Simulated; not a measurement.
Program: an electronic-structure code.

The input (input.yaml):

```yaml
crystal:
  periodic: [false, false, false]
  atoms:
    - { symbol: C, position_ang: [-1.045198, -0.912434, -0.859512] }
    - { symbol: C, position_ang: [-0.065817, -0.23809, 0.084304] }
    - { symbol: "N", position_ang: [0.439753, -0.696429, 1.260367] }
    - { symbol: C, position_ang: [1.238749, 0.744729, 1.267263] }
    - { symbol: C, position_ang: [0.69425, 1.130738, 0.094939] }
    - { symbol: H, position_ang: [-1.957241, -0.291519, -0.981029] }
    - { symbol: H, position_ang: [-1.332095, -1.90376, -0.460116] }
    - { symbol: H, position_ang: [-0.58973, -1.042163, -1.863183] }
    - { symbol: H, position_ang: [1.944189, 1.140883, 2.021997] }
    - { symbol: H, position_ang: [0.756339, 2.016744, -0.562132] }
magnetization:
  spin_polarized: true
  initial_magnetization: 1
basis:
  gaussian: { orbitals: STO-3G }
hamiltonian:
  xc: pbe
  dispersion: d4
md:
  timestep: 0.5
  n_steps: 25
  ensemble: nvt_nose_hoover
  temperature: 300.0
  initial_velocities: maxwell_boltzmann
  seed: 610399
scf:
  lower_state_search: "off"
```

Launched with:

```bash
$ dft run input.yaml --threads 1 --pin off --max-ram 2048MiB --backend cpu --events-out ev --progress --plain --runs-dir out
```

Task: What does the program answer?

Result: The input was rejected before any iteration.

```
Error: a molecule whose nuclei and cores have a total charge of 36 cannot have a net charge of 0 together with 1 unpaired electrons
```

The PBE-D4/STO-3G dynamics run behind this (10 atoms in its input) lasted 0.02 s of wall time on one thread of Intel Xeon 6975P-C (Granite Rapids). The host was shared with other jobs. The program was a development build.
